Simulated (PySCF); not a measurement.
Compound: Cu(CO)Br, CBrCuO (singlet state).
Bonds: Cu1–C2, Cu1–Br4, C2–O3.

Theory: PBE0-D3(BJ)/def2-SVP geometry optimisation, gas phase (PySCF 2.14.0).

(1) Give the optimised bond lengths and angles.

Results:

(1) 
```csv
bond,length (Å)
Cu1–C2,1.821
Cu1–Br4,2.212
C2–O3,1.129
```

A selection of angles:
```csv
angle,degrees
C2–Cu1–Br4,179.6
Cu1–C2–O3,179.5
```

Point group: C∞v (every atom within 0.08 Å of its image). No PBE0-D3(BJ)/def2-SVP frequencies stand behind this structure, so it isn't proved a minimum.

On Arm Neoverse V1, one thread, no GPU (shared host), this took 17 s. This is the geometry optimisation.


Species: Sn(OH)H3.
Bonds: Sn1–O2. Hydrogens: H4, H5, H6 on Sn1; H3 on O2.

Computed with PBE0-D3(BJ)/def2-SVP geometry optimisation, gas phase, def2 core potentials past Kr in PySCF 2.14.0.

(1) List the bond lengths and angles at this level.

Results:

(1) 
```csv
bond,length (Å)
Sn1–O2,1.991
"Sn1–H4, Sn1–H5",1.717
Sn1–H6,1.705
O2–H3,0.963
```

Bonds in one row agree within 0.01 Å and their mean is given. A selection of angles:
```csv
angle,degrees
O2–Sn1–H4,109.1
O2–Sn1–H6,102.8
H4–Sn1–H5,110.6
Sn1–O2–H3,112.3
```

Sn1 (tin bonded to O and 3 H) is distorted tetrahedral (angles from 102.8° to 112.4°).

Point group: Cs (tolerance 0.08 Å). PBE0-D3(BJ)/def2-SVP frequencies: not computed here.

Time: 7.6 s wall. Hardware: Arm Neoverse V2, one thread, shared host. That covers the optimisation of the geometry.


Compound: cyanoacetylene, C3HN.
Atom-mapped SMILES: `[CH:1]#[C:2][C:3]#[N:4]` (hydrogens: H5 on C1)

Method: PBE0/def2-TZVP geometry optimisation, gas phase (PySCF).

(1) What internal coordinates does the optimisation give?

Answers

(1) 
```
 bond  length (bohr)
C1≡C2          2.270
C2–C3          2.587
C3≡N4          2.181
C1–H5          2.014
```

A selection of angles:
```
   angle  degrees
C2–C1–H5    179.7
C1–C2–C3    179.8
C2–C3–N4    180.0
```

The C–C distances run from 1.201 Å (C1≡C2, drawn triple) to 1.369 Å (C2–C3, drawn single), a spread of 0.168 Å.

Point group: C∞v (tolerance 0.08 Å). No PBE0/def2-TZVP frequencies stand behind this structure, so it isn't proved a minimum.

On one thread of an Intel Xeon Platinum 8488C, no GPU, shared host with 96 logical CPUs at a one-minute load of 20, this took 5.5 s and 0.45 GiB of memory at its peak. That covers the optimisation of the geometry.
